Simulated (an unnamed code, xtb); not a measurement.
Species: C₂H₂ (charge 0, triplet). SMILES of the parent species: C#C
Structure (B3LYP-D3(BJ)/def2-TZVP (unnamed code) minimum search):
```
C
C 1 1.3238
H 1 1.0925 2 128.66
H 2 1.0925 1 128.66 3 0.00
```
Charge 0, spin multiplicity 3.

Harmonic wavenumbers from GFN2-xTB (xtb, at its own minimum), cm⁻¹: 745, 888, 1013, 1733, 2771, 2820.

Question: Give the harmonic wavenumbers at B3LYP-D3(BJ)/def2-TZVP (unnamed code, finite differences of forces, unscaled).

Answer: 802, 823, 1098, 1635, 3034, 3073 cm⁻¹. Zero-point energy 15.0 kcal/mol.

Question: From these and the geometry, give the ideal-gas thermochemistry at 298.15 K and 1 atm (rigid rotor, harmonic oscillator).

Answer: Point group C2v, rotational symmetry number 2. Rotational constants 373.3, 35.67, 32.56 GHz. S(trans) 35.71, S(rot) 15.88, S(vib) 0.46, S(elec, spin only) 2.18, S 54.2 cal/(mol K). H(298) - H(0) 2.48 kcal/mol; G - E(el) 1.3 kcal/mol.
